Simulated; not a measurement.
# Nudged elastic band run: CH$_{8}$AlN

input.yaml

```yaml
crystal:
  periodic: [false, false, false]
  atoms:
    - { symbol: Al, position_ang: [-0.108892, -0.554911, 0.027692] }
    - { symbol: "N", position_ang: [-0.113767, 0.014705, 1.707714] }
    - { symbol: H, position_ang: [-0.921281, 0.317422, 2.218635] }
    - { symbol: H, position_ang: [0.689751, 0.040575, 2.306494] }
    - { symbol: H, position_ang: [1.282294, -1.015906, -0.566423] }
    - { symbol: C, position_ang: [-1.77023, -0.596919, -1.022739] }
    - { symbol: H, position_ang: [-1.990259, -1.611779, -1.37111] }
    - { symbol: H, position_ang: [-2.639057, -0.24614, -0.458701] }
    - { symbol: H, position_ang: [-1.686034, 0.025953, -1.919768] }
    - { symbol: H, position_ang: [0.22295, 3.744863, 1.964269] }
    - { symbol: H, position_ang: [0.183623, 3.005339, 1.864636] }
basis:
  gaussian: { orbitals: def2-SVP }
hamiltonian:
  xc: hf
neb:
  order_check: false
  images: 7
  f_tol: 0.05
  max_iterations: 60
  final_atoms:
    - { symbol: Al, position_ang: [-0.0608851, 0.78589625, -0.11355027] }
    - { symbol: "N", position_ang: [-0.13747909, 0.4165979, 1.95161311] }
    - { symbol: H, position_ang: [-1.03583039, 0.65841893, 2.34088327] }
    - { symbol: H, position_ang: [0.03667309, -0.55411938, 2.16224874] }
    - { symbol: H, position_ang: [1.40925887, 0.21482174, -0.40626063] }
    - { symbol: C, position_ang: [-1.61318823, -0.27444813, -0.77134593] }
    - { symbol: H, position_ang: [-1.52438267, -1.34467561, -0.54922683] }
    - { symbol: H, position_ang: [-2.56858357, 0.06837578, -0.35615306] }
    - { symbol: H, position_ang: [-1.70405437, -0.19267809, -1.86040968] }
    - { symbol: H, position_ang: [-0.21249585, 2.38243554, -0.08081867] }
    - { symbol: H, position_ang: [0.5600653, 0.96257708, 2.43371895] }
  initial_path:
    images:
      - { positions_ang: [[-0.108892, -0.554911, 0.027692], [-0.113767, 0.014705, 1.707714], [-0.921281, 0.317422, 2.218635], [0.689751, 0.040575, 2.306494], [1.282294, -1.015906, -0.566423], [-1.77023, -0.596919, -1.022739], [-1.990259, -1.611779, -1.37111], [-2.639057, -0.24614, -0.458701], [-1.686034, 0.025953, -1.919768], [0.22295, 3.744863, 1.964269], [0.183623, 3.005339, 1.864636]] }
      - { positions_ang: [[-0.07900959, -0.42344196, 0.030052], [-0.08946539, 0.06104647, 1.85462977], [-0.91453459, 0.22940239, 2.37432082], [0.7294317, 0.16587662, 2.43084219], [1.30437566, -0.78179673, -0.60617523], [-1.74844813, -0.48873216, -1.00697539], [-2.04955579, -1.4784125, -1.18910879], [-2.55635383, -0.00235147, -0.53173585], [-1.63187564, -0.03540027, -1.95169524], [0.10130641, 3.25006442, 1.58352767], [0.08322718, 2.62694719, 1.76301706]] }
      - { positions_ang: [[-0.04912718, -0.29197292, 0.03241199], [-0.06516377, 0.10738794, 2.00154553], [-0.90778819, 0.14138278, 2.53000664], [0.76911241, 0.29117825, 2.55519038], [1.32645731, -0.54768746, -0.64592746], [-1.72666627, -0.38054531, -0.99121178], [-2.10885258, -1.34504599, -1.00710758], [-2.47365066, 0.24143706, -0.6047707], [-1.57771727, -0.09675354, -1.98362247], [-0.02033717, 2.75526583, 1.20278633], [-0.01716863, 2.24855538, 1.66139812]] }
      - { positions_ang: [[-0.01924476, -0.16050389, 0.03477199], [-0.04086216, 0.15372941, 2.1484613], [-0.90104178, 0.05336317, 2.68569246], [0.80879311, 0.41647987, 2.67953857], [1.34853897, -0.31357819, -0.68567969], [-1.7048844, -0.27235847, -0.97544817], [-2.16814937, -1.21167949, -0.82510638], [-2.39094749, 0.48522558, -0.67780555], [-1.52355891, -0.15810681, -2.01554971], [-0.14198076, 2.26046725, 0.822045], [-0.11756445, 1.87016357, 1.55977918]] }
      - { positions_ang: [[0.01063765, -0.02903485, 0.03713199], [-0.01656054, 0.20007088, 2.29537706], [-0.89429538, -0.03465644, 2.84137828], [0.84847381, 0.54178149, 2.80388676], [1.37062063, -0.07946892, -0.72543192], [-1.68310254, -0.16417162, -0.95968456], [-2.22744616, -1.07831299, -0.64310517], [-2.30824432, 0.72901411, -0.7508404], [-1.46940055, -0.21946008, -2.04747694], [-0.26362435, 1.76566867, 0.44130367], [-0.21796026, 1.49177176, 1.45816023]] }
      - { positions_ang: [[-0.00724304, 0.17469793, -0.00053858], [-0.04679018, 0.25420263, 2.20943607], [-0.92967913, 0.1386124, 2.71625453], [0.64552363, 0.26780628, 2.64347725], [1.38028019, -0.00589626, -0.6456391], [-1.66562396, -0.19174075, -0.9125999], [-2.05168028, -1.14490364, -0.61963558], [-2.37332913, 0.56385453, -0.65216856], [-1.528064, -0.21276459, -2.00071013], [-0.25084222, 1.91986039, 0.31077309], [-0.02345387, 1.35947309, 1.70204991]] }
      - { positions_ang: [[-0.02512372, 0.3784307, -0.03820914], [-0.07701982, 0.30833439, 2.12349508], [-0.96506288, 0.31188124, 2.59113078], [0.44257345, -0.00616894, 2.48306775], [1.38993975, 0.06767641, -0.56584627], [-1.64814539, -0.21930988, -0.86551524], [-1.87591441, -1.2114943, -0.596166], [-2.43841395, 0.39869494, -0.55349673], [-1.58672746, -0.20606909, -1.95394331], [-0.2380601, 2.0740521, 0.1802425], [0.17105252, 1.22717442, 1.94593959]] }
      - { positions_ang: [[-0.04300441, 0.58216348, -0.07587971], [-0.10724945, 0.36246614, 2.03755409], [-1.00044663, 0.48515008, 2.46600702], [0.23962327, -0.28014416, 2.32265824], [1.39959931, 0.14124907, -0.48605345], [-1.63066681, -0.24687901, -0.81843059], [-1.70014854, -1.27808495, -0.57269641], [-2.50349876, 0.23353536, -0.45482489], [-1.64539091, -0.19937359, -1.9071765], [-0.22527797, 2.22824382, 0.04971192], [0.36555891, 1.09487575, 2.18982927]] }
      - { positions_ang: [[-0.0608851, 0.78589625, -0.11355027], [-0.13747909, 0.4165979, 1.95161311], [-1.03583039, 0.65841893, 2.34088327], [0.03667309, -0.55411938, 2.16224874], [1.40925887, 0.21482174, -0.40626063], [-1.61318823, -0.27444813, -0.77134593], [-1.52438267, -1.34467561, -0.54922683], [-2.56858357, 0.06837578, -0.35615306], [-1.70405437, -0.19267809, -1.86040968], [-0.21249585, 2.38243554, -0.08081867], [0.5600653, 0.96257708, 2.43371895]] }
```

Run as:

```bash
$ dft run input.yaml --threads 1 --pin off --max-ram 2048MiB --backend cpu --events-out ev --progress --plain --runs-dir out
```

Output, in part (warnings, iteration lines, the closing report on the highest movable image, with atoms numbered from 0):

```
NEB end point (image 0): max|allowed force component| = 7.992e-3 eV/Å (the criterion of neb.relax_end_points is 1.000e-2)
NEB end point (image 8): max|allowed force component| = 9.999e-3 eV/Å (the criterion of neb.relax_end_points is 1.000e-2)
NEB iter   1: max|band force component| = 3.096e1 eV/Å  barrier→ = 4.7924 eV  barrier← = 5.3865 eV  Δτ_max = 0.2000 Å  (284 SCF iters)
NEB iter   2: max|band force component| = 2.817e0 eV/Å  barrier→ = 1.5126 eV  barrier← = 2.1066 eV  Δτ_max = 0.2000 Å  (200 SCF iters)
NEB iter   3: max|band force component| = 6.808e0 eV/Å  barrier→ = 1.4944 eV  barrier← = 2.0885 eV  Δτ_max = 0.1003 Å  (199 SCF iters)
NEB iter   4: max|band force component| = 1.262e0 eV/Å  barrier→ = 0.9946 eV  barrier← = 1.5887 eV  Δτ_max = 0.2000 Å  (204 SCF iters)
NEB iter   5: max|band force component| = 6.483e-1 eV/Å  barrier→ = 0.5641 eV  barrier← = 1.1582 eV  Δτ_max = 0.2000 Å  (205 SCF iters)
NEB iter   6: max|band force component| = 7.491e-1 eV/Å  barrier→ = 0.7548 eV  barrier← = 1.3489 eV  Δτ_max = 0.0855 Å  (196 SCF iters)
NEB iter   7: max|band force component| = 2.038e0 eV/Å  barrier→ = 0.7022 eV  barrier← = 1.2963 eV  CI = image 5  Δτ_max = 0.1006 Å  (196 SCF iters)
NEB iter   8: max|band force component| = 1.677e0 eV/Å  barrier→ = 0.9131 eV  barrier← = 1.5072 eV  CI = image 5  Δτ_max = 0.1989 Å  (200 SCF iters)
NEB iter   9: max|band force component| = 1.501e0 eV/Å  barrier→ = 1.1725 eV  barrier← = 1.7665 eV  CI = image 5  Δτ_max = 0.1997 Å  (195 SCF iters)
NEB iter  10: max|band force component| = 1.324e0 eV/Å  barrier→ = 1.4179 eV  barrier← = 2.0119 eV  CI = image 5  Δτ_max = 0.1205 Å  (200 SCF iters)
NEB iter  11: max|band force component| = 7.543e-1 eV/Å  barrier→ = 1.3204 eV  barrier← = 1.9145 eV  CI = image 5  Δτ_max = 0.1989 Å  (205 SCF iters)
NEB iter  12: max|band force component| = 6.332e-1 eV/Å  barrier→ = 1.3372 eV  barrier← = 1.9313 eV  CI = image 5  Δτ_max = 0.1189 Å  (204 SCF iters)
NEB iter  13: max|band force component| = 1.571e-1 eV/Å  barrier→ = 1.2843 eV  barrier← = 1.8783 eV  CI = image 5  Δτ_max = 0.0532 Å  (198 SCF iters)
NEB iter  14: max|band force component| = 1.379e-1 eV/Å  barrier→ = 1.2825 eV  barrier← = 1.8766 eV  CI = image 5  Δτ_max = 0.0385 Å  (191 SCF iters)
NEB iter  15: max|band force component| = 9.311e-2 eV/Å  barrier→ = 1.2817 eV  barrier← = 1.8758 eV  CI = image 5  Δτ_max = 0.0256 Å  (173 SCF iters)
NEB iter  16: max|band force component| = 3.290e-2 eV/Å  barrier→ = 1.2816 eV  barrier← = 1.8757 eV  CI = image 5  Δτ_max = 0.0000 Å  (394 SCF iters)
Total energy: -9216.52972255 eV, -338.7012201156 hartree
Atom 0 at    -0.015510     0.205539     0.111244 Å, force     0.002050     0.001224     0.012951 eV/Å
Atom 1 at    -0.127411     0.361693     2.019039 Å, force     0.001432    -0.006478    -0.017631 eV/Å
Atom 2 at    -0.987799     0.218284     2.520119 Å, force     0.000795     0.004915     0.003133 eV/Å
Atom 3 at     0.647483     0.136151     2.619433 Å, force    -0.001823    -0.001296    -0.001448 eV/Å
Atom 4 at     1.421874    -0.216044    -0.396076 Å, force     0.002132    -0.001068    -0.000196 eV/Å
Atom 5 at    -1.694349    -0.218624    -0.821622 Å, force     0.005848     0.005115    -0.004984 eV/Å
Atom 6 at    -1.858352    -1.300929    -0.870405 Å, force    -0.002000     0.000602     0.001798 eV/Å
Atom 7 at    -2.567847     0.221487    -0.330405 Å, force    -0.001587    -0.001667    -0.002903 eV/Å
Atom 8 at    -1.682961     0.146794    -1.853571 Å, force    -0.003472    -0.003941     0.005725 eV/Å
Atom 9 at     0.043185     2.010976     0.433078 Å, force    -0.001702     0.002643    -0.001376 eV/Å
Atom 10 at    -0.029215     1.557875     1.319864 Å, force    -0.001673    -0.000049     0.004931 eV/Å
Dipole moment:    -0.128105    -0.081968     0.471995 e Å
```

The run converged. Neighbouring images differ by up to 1.7 eV, so the band resolves the path poorly. A vibrational analysis at the climbing image gives one clearly imaginary mode, 1727i cm⁻¹: a first-order saddle point. The orbitals stay closed-shell, which can raise the energy where a bond breaks towards radicals; this wasn't checked here.

Final band (atoms are numbered from 1 in the order of the input):

```json
{"image": "0", "path coordinate (Å)": "0.00", "energy (eV)": "0.00", "H10–H11 (Å)": "0.75", "Al1–H10 (Å)": "4.73", "N2–H11 (Å)": "3.01"}
{"image": "1", "path coordinate (Å)": "0.92", "energy (eV)": "0.00", "H10–H11 (Å)": "0.75", "Al1–H10 (Å)": "4.37", "N2–H11 (Å)": "3.04"}
{"image": "2", "path coordinate (Å)": "1.85", "energy (eV)": "0.01", "H10–H11 (Å)": "0.75", "Al1–H10 (Å)": "3.87", "N2–H11 (Å)": "3.17"}
{"image": "3", "path coordinate (Å)": "2.77", "energy (eV)": "0.03", "H10–H11 (Å)": "0.75", "Al1–H10 (Å)": "3.17", "N2–H11 (Å)": "3.09"}
{"image": "4", "path coordinate (Å)": "3.69", "energy (eV)": "0.19", "H10–H11 (Å)": "0.75", "Al1–H10 (Å)": "2.47", "N2–H11 (Å)": "2.35"}
{"image": "5", "path coordinate (Å)": "4.62", "energy (eV)": "1.28", "H10–H11 (Å)": "1.00", "Al1–H10 (Å)": "1.83", "N2–H11 (Å)": "1.39"}
{"image": "6", "path coordinate (Å)": "5.54", "energy (eV)": "-0.40", "H10–H11 (Å)": "2.12", "Al1–H10 (Å)": "1.62", "N2–H11 (Å)": "1.01"}
{"image": "7", "path coordinate (Å)": "6.46", "energy (eV)": "-0.57", "H10–H11 (Å)": "2.79", "Al1–H10 (Å)": "1.60", "N2–H11 (Å)": "1.01"}
{"image": "8", "path coordinate (Å)": "7.38", "energy (eV)": "-0.59", "H10–H11 (Å)": "2.99", "Al1–H10 (Å)": "1.60", "N2–H11 (Å)": "1.01"}
```

Run time: 2.3 min on 1 thread of Arm Neoverse V1, on a shared host, peak memory 0.15 GiB.
